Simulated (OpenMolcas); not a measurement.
# CH3O (hydroxymethyl radical) at UHF/pcseg-1

What is the energy change on altering one bond length of CH3O (hydroxymethyl radical) at UHF/pcseg-1? 

The results are computed with OpenMolcas 26.06.

### Step 1. The system as given

The species is CH3O (5 atoms), meant as a doublet with charge 0. As SMILES, `[CH2]O`. The shape is that of a PBE0-D4/def2-TZVP optimisation. This is one conformer, not always the lowest.

Bond lengths: C1–O2 1.357 Å, C1–H3 1.080 Å, C1–H4 1.084 Å, O2–H5 0.960 Å. Angles: C1–O2–H5 109.6°, O2–C1–H3 113.9°, O2–C1–H4 119.2°, H3–C1–H4 121.2°.

### Step 2. A single-point energy at UHF/pcseg-1

Contents of job.input:

```
&GATEWAY
BASLIB
$CurrDir
COORD
5
angstrom
C       -0.327200      -0.313600       0.020200
O        0.269400       0.900700       0.120200
H       -1.375200      -0.266500      -0.236200
H        0.274300      -1.179600      -0.230000
H        1.208500       0.785300       0.284400
BASIS
pcseg-1
GROUP
NoSym
&SEWARD
&SCF
UHF
SPIN
2
PRORBITALS
0
```

The basis set pcseg-1 is read from a file made from the Basis Set Exchange's data (not shown).

The run is started by

```
$ export MOLCAS_MEM=1860
$ pymolcas job.input > job.log
```

The program printed:

```text
--- Start Module: gateway ---
[...]
--- Stop Module: gateway /rc=_RC_ALL_IS_WELL_ ---
--- Start Module: seward ---
[...]
      Basis functions           43
--- Stop Module: seward /rc=_RC_ALL_IS_WELL_ ---
--- Start Module: scf ---
[...]
       Convergence after  13 Iterations
[...]
::    Total SCF energy                               -114.3849854142
[...]
      Total spin, S                                     0.5049995128
[...]
      Total electronic charge=   17.000000
      Total            charge=   -0.000000
[...]
      Dipole Moment (debye):
      Origin of the operator (angstrom)=    0.0158    0.3217    0.0639
                   X=  1.1960E+00               Y= -1.2562E+00               Z= -1.6826E-01           Total=  1.7427E+00
      Quadrupole Moment (debye*angstrom):
[...]
--- Stop Module: scf /rc=_RC_ALL_IS_WELL_ ---
[...]
```

It took 2 s on 1 thread of Arm Neoverse V1, shared host; peak memory 0.38 GiB.

### Step 3. The distorted shape, same level

Contents of job.input:

```
&GATEWAY
 BasLib=$CurrDir
 Coord
 5
 angstrom
 C       -0.387324      -0.227037       0.045209
 O        0.209276       0.987263       0.145209
 H       -1.435324      -0.179937      -0.211191
 H        0.274300      -1.179600      -0.230000
 H        1.148376       0.871863       0.309409
 Basis=pcseg-1
 Group=NoSym

&SEWARD

&SCF
 UHF
 Spin=2
 PrOrbitals=0
```

The basis set pcseg-1 is read from a file made from the Basis Set Exchange's data (not shown).

The run is started by

```
$ export MOLCAS_MEM=1860
$ pymolcas job.input > job.log
```

The program printed:

```text
--- Start Module: gateway ---
[...]
--- Stop Module: gateway /rc=_RC_ALL_IS_WELL_ ---
--- Start Module: seward ---
[...]
      Basis functions           43
--- Stop Module: seward /rc=_RC_ALL_IS_WELL_ ---
--- Start Module: scf ---
[...]
       Convergence after  13 Iterations
[...]
::    Total SCF energy                               -114.3774662543
[...]
      Total spin, S                                     0.5056760924
[...]
      Total electronic charge=   17.000000
      Total            charge=   -0.000000
[...]
      Dipole Moment (debye):
      Origin of the operator (angstrom)=   -0.0423    0.4054    0.0881
                   X=  1.1622E+00               Y= -1.1869E+00               Z= -1.5194E-01           Total=  1.6681E+00
      Quadrupole Moment (debye*angstrom):
[...]
--- Stop Module: scf /rc=_RC_ALL_IS_WELL_ ---
[...]
```

Wall time 2 s (1 thread of Arm Neoverse V1, shared host); peak memory 0.38 GiB.

### Step 4. Results

Level: UHF/pcseg-1.

```
                                                         quantity          value
                                        first shape: total energy  -114.38499 Eh
                                       first shape: dipole moment         1.74 D
                  first shape: HOMO energy (highest over α and β)       -9.07 eV
                   first shape: LUMO energy (lowest over α and β)        4.26 eV
                                                first shape: ⟨S²⟩          0.760
                                    distorted shape: total energy  -114.37747 Eh
                                   distorted shape: dipole moment         1.67 D
              distorted shape: HOMO energy (highest over α and β)       -9.11 eV
               distorted shape: LUMO energy (lowest over α and β)        4.18 eV
                                            distorted shape: ⟨S²⟩          0.761
energy change with the C1–H4 bond stretched from 1.084 to 1.192 Å       0.205 eV
```

What this shows: With the C1–H4 bond stretched from 1.084 to 1.192 Å the energy rises by 0.20 eV (19.7 kJ/mol). The first shape isn't relaxed at this level, so the change isn't measured from a minimum.
